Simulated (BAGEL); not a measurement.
**ROHF/6-31G(d) (density fitting with qzvpp-jkfit, spherical functions) run of C3H4F (SMILES C=[C]CF)**

Aim: the vertical doublet–quartet gap of C3H4F at ROHF/6-31G* (density fitting with qzvpp-jkfit, spherical functions), from 2 runs. 

Program for the calculation: BAGEL 1.2.2.

16 further runs of the same task are left out: 16 set aside as unsound or not needed.

## 1. The molecule

C3H4F has 8 atoms, charge 0, and is taken as a doublet. As SMILES, `C=[C]CF`. The shape is that of a GFN2-xTB optimisation.

Bond lengths: C1–C2 1.290 Å, C2–C3 1.449 Å, C3–F4 1.402 Å, C1–H5 1.080 Å, C1–H6 1.092 Å, C3–H7 1.096 Å, C3–H8 1.097 Å. Angles: C1–C2–C3 144.1°, C2–C3–F4 112.5°, C2–C1–H5 122.3°, C2–C1–H6 123.5°, C2–C3–H7 111.3°, C2–C3–H8 111.3°, F4–C3–H7 105.8°, F4–C3–H8 105.8°, H5–C1–H6 114.2°, H7–C3–H8 109.9°.

## 2. The energy at ROHF/6-31G(d) (density fitting with qzvpp-jkfit, spherical functions)

Input file calc.json:

```json
{ "bagel": [

{
  "title": "molecule",
  "basis": "6-31gs.json",
  "df_basis": "qzvpp-jkfit",
  "angstrom": "true",
  "geometry": [
    { "atom": "C", "xyz": [      -0.866440,       1.161390,       0.224150 ] },
    { "atom": "C", "xyz": [      -0.027620,       0.398090,      -0.390100 ] },
    { "atom": "C", "xyz": [       0.709960,      -0.845950,      -0.302770 ] },
    { "atom": "F", "xyz": [       0.461970,      -1.535070,       0.892340 ] },
    { "atom": "H", "xyz": [      -1.212620,       2.094330,      -0.195830 ] },
    { "atom": "H", "xyz": [      -1.283190,       0.930600,       1.206420 ] },
    { "atom": "H", "xyz": [       1.791830,      -0.669550,      -0.325990 ] },
    { "atom": "H", "xyz": [       0.426100,      -1.533830,      -1.108210 ] }
  ]
},

{
  "title": "rohf",
  "nopen": 1
},

{
  "title": "print",
  "file": "orbitals.molden",
  "orbitals": "true"
}

]}
```

The basis set 6-31G* is read from a file made from the Basis Set Exchange's data (not shown).

On the command line:

```console
$ BAGEL_NUM_THREADS=1 BAGEL calc.json > calc.out
```

The program printed:

```text
* using 1 threads per process

  ===============================================================
  ===============================================================

  *** Geometry ***

  { "atom" : "C", "xyz" : [     -1.637334,      2.194709,      0.423582 ] },
  { "atom" : "C", "xyz" : [     -0.052194,      0.752281,     -0.737182 ] },
  { "atom" : "C", "xyz" : [      1.341630,     -1.598614,     -0.572152 ] },
  { "atom" : "F", "xyz" : [      0.872997,     -2.900862,      1.686278 ] },
  { "atom" : "H", "xyz" : [     -2.291520,      3.957710,     -0.370065 ] },
  { "atom" : "H", "xyz" : [     -2.424878,      1.758579,      2.279803 ] },
  { "atom" : "H", "xyz" : [      3.386068,     -1.265266,     -0.616032 ] },
  { "atom" : "H", "xyz" : [      0.805212,     -2.898519,     -2.094213 ] },

  Number of auxiliary basis functions:      374

  Since a DF basis is specified, we compute 2- and 3-index integrals:
    o Being stored without compression. Storage requirement is 0.012 GB

  Number of basis functions:       64
  Number of electrons      :       31

    * METHOD: MOLECULE                             0.12

  *** Open-shell HF ***

  === Nuclear Repulsion ===
   107.1158496830

      * DIIS with orbital gradients will be used.

  === ROHF iteration (6-31gs.json) ===
      0       -215.10433389          0.03999422           0.05
      1       -215.21913274          0.02271538           0.06
      2       -215.24735923          0.01378968           0.05
      3       -215.26249353          0.00223840           0.05
      4       -215.26358879          0.00078396           0.05
      5       -215.26388210          0.00034780           0.06
      6       -215.26394257          0.00009587           0.06
      7       -215.26397740          0.00004026           0.07
      8       -215.26397919          0.00001289           0.06
      9       -215.26398086          0.00000412           0.05
     10       -215.26398085          0.00000202           0.05
     11       -215.26398099          0.00000082           0.05
     12       -215.26398097          0.00000029           0.05
     13       -215.26398101          0.00000011           0.05
     14       -215.26398102          0.00000005           0.05
     15       -215.26398102          0.00000003           0.05
     16       -215.26398102          0.00000001           0.05
     17       -215.26398102          0.00000001           0.05
    * SCF iteration converged.

    * S^2 (ROHF) is 0.7500

    * Permanent dipole moment:
           (   -0.108237,    -0.295736,     0.514209) a.u.

    * METHOD: ROHF                                 1.11

    * METHOD: PRINT                                0.01

  ===============================================================
```

Wall time 1.6 s (1 thread of Intel Xeon Platinum 8488C (Sapphire Rapids), shared host); peak memory 0.078 GiB.

## 3. The quartet, same level

Input file job.json:

```json
{ "bagel": [

{
  "title": "molecule",
  "basis": "6-31gs.json",
  "df_basis": "qzvpp-jkfit",
  "angstrom": true,
  "geometry": [
    { "atom": "C", "xyz": [   -0.866440,    1.161390,    0.224150 ] },
    { "atom": "C", "xyz": [   -0.027620,    0.398090,   -0.390100 ] },
    { "atom": "C", "xyz": [    0.709960,   -0.845950,   -0.302770 ] },
    { "atom": "F", "xyz": [    0.461970,   -1.535070,    0.892340 ] },
    { "atom": "H", "xyz": [   -1.212620,    2.094330,   -0.195830 ] },
    { "atom": "H", "xyz": [   -1.283190,    0.930600,    1.206420 ] },
    { "atom": "H", "xyz": [    1.791830,   -0.669550,   -0.325990 ] },
    { "atom": "H", "xyz": [    0.426100,   -1.533830,   -1.108210 ] }
  ]
},
{
  "title": "rohf",
  "charge": 0,
  "nopen": 3
},
{
  "title": "print",
  "file": "orbitals.molden",
  "orbitals": true
}

]}
```

The basis set 6-31G* is read from a file made from the Basis Set Exchange's data (not shown).

On the command line:

```console
$ BAGEL_NUM_THREADS=1 BAGEL job.json > job.out
```

The program printed:

```text
* using 1 threads per process

  ===============================================================
  ===============================================================

  *** Geometry ***

  { "atom" : "C", "xyz" : [     -1.637334,      2.194709,      0.423582 ] },
  { "atom" : "C", "xyz" : [     -0.052194,      0.752281,     -0.737182 ] },
  { "atom" : "C", "xyz" : [      1.341630,     -1.598614,     -0.572152 ] },
  { "atom" : "F", "xyz" : [      0.872997,     -2.900862,      1.686278 ] },
  { "atom" : "H", "xyz" : [     -2.291520,      3.957710,     -0.370065 ] },
  { "atom" : "H", "xyz" : [     -2.424878,      1.758579,      2.279803 ] },
  { "atom" : "H", "xyz" : [      3.386068,     -1.265266,     -0.616032 ] },
  { "atom" : "H", "xyz" : [      0.805212,     -2.898519,     -2.094213 ] },

  Number of auxiliary basis functions:      374

  Since a DF basis is specified, we compute 2- and 3-index integrals:
    o Being stored without compression. Storage requirement is 0.012 GB

  Number of basis functions:       64
  Number of electrons      :       31

    * METHOD: MOLECULE                             0.11

  *** Open-shell HF ***

  === Nuclear Repulsion ===
   107.1158496830

      * DIIS with orbital gradients will be used.

  === ROHF iteration (6-31gs.json) ===
      0       -214.94100445          0.03926192           0.06
      1       -215.07462266          0.02171668           0.06
      2       -215.10957021          0.01276925           0.06
      3       -215.12362806          0.00274192           0.06
      4       -215.12562020          0.00077218           0.07
      5       -215.12609627          0.00032661           0.06
      6       -215.12618613          0.00009769           0.07
      7       -215.12622463          0.00003375           0.06
      8       -215.12623327          0.00000941           0.06
      9       -215.12623699          0.00000272           0.09
     10       -215.12623728          0.00000130           0.06
     11       -215.12623734          0.00000055           0.05
     12       -215.12623737          0.00000019           0.05
     13       -215.12623738          0.00000009           0.05
     14       -215.12623739          0.00000004           0.05
     15       -215.12623739          0.00000002           0.05
     16       -215.12623739          0.00000001           0.05
    * SCF iteration converged.

    * S^2 (ROHF) is 3.7500

    * Permanent dipole moment:
           (   -0.026238,    -0.413321,     0.500519) a.u.

    * METHOD: ROHF                                 1.12

    * METHOD: PRINT                                0.01

  ===============================================================
```

Run time: 1.6 s. Hardware: 1 thread of Intel Xeon Platinum 8488C (Sapphire Rapids), shared host; peak memory 0.078 GiB.

## 4. Summary of results

At ROHF/6-31G* (density fitting with qzvpp-jkfit, spherical functions):

```
                                        quantity          value
                           doublet: total energy  -215.26398 Eh
                          doublet: dipole moment         1.53 D
                                   doublet: ⟨S²⟩          0.750
                           quartet: total energy  -215.12624 Eh
                          quartet: dipole moment         1.65 D
                                   quartet: ⟨S²⟩          3.750
vertical energy of the quartet above the doublet       3.748 eV
```

What this shows: At this shape the quartet lies 3.75 eV (86 kcal/mol) above the doublet.
